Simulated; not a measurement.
## How the surface energy of the (11-20) face of hcp Mg moves with the method

No measured value is used here.

```tsv
level (code)	value (J/m²)
LDA	0.82
PBE	0.72
PBEsol	0.80
r²SCAN	0.81
```

Computed faces are unreconstructed. Each level is taken at its own relaxed cell. The program's density-functional and Hartree–Fock values are scalar-relativistic unless marked +SOC, with PAW data made under PBE.

The program is an electronic-structure code.
